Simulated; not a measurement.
Input (RPA@PBE/cc-pV(T+d)Z): A basis named .json is the Basis Set Exchange file of that set.

Input:
```yaml
crystal:
  periodic: [false, false, false]
  atoms:
    - {symbol: O, position_ang: [-1.26170112, 0.44861239, -0.01279754]}
    - {symbol: S, position_ang: [-0.01151049, -0.41288437, -0.00531408]}
    - {symbol: O, position_ang: [1.28472211, 0.37715635, 0.02342570]}
basis:
  gaussian:
    orbitals: cc-pV_T+d_Z.json
hamiltonian:
  xc: pbe
total_charge: -1
magnetization: {spin_polarized: true, initial_magnetization: 1}
correlation: {method: rpa, electrons: outside_noble_gas}
```

Output:

```
WARN dft: RAYON_NUM_THREADS=1 ignored (pool sized by the plan → 1); use --threads N
Functional definition: PBE
integrals: 0.06 GiB planned
616 factors; integrals over basis functions are off by at most 4.2e-4 eV
mean field: 0.25 GiB planned
mean field evaluation 1: about -14921.2250 eV, gradient 2.5e1 eV
mean field evaluation 2: about -14921.2196 eV, gradient 2.5e1 eV
mean field evaluation 4: about -14923.3509 eV, gradient 5.1e0 eV
mean field evaluation 8: about -14923.4474 eV, gradient 3.4e-1 eV
mean field evaluation 16: about -14923.4479 eV, gradient 1.3e-4 eV
mean field -14923.44793873 eV, -548.4265962719 hartree, gradient 4.6e-6 eV, S^2 0.752410; 0 other end points of the search recorded, 0 dependent functions left out
7 core orbitals not correlated
reference -14892.09409991 eV, -547.2743639478 hartree; 10, 9 occupied and 82, 83 virtual orbitals, 616 factors
Total energy: -14919.11470448 eV, -548.2673528503 hartree
```
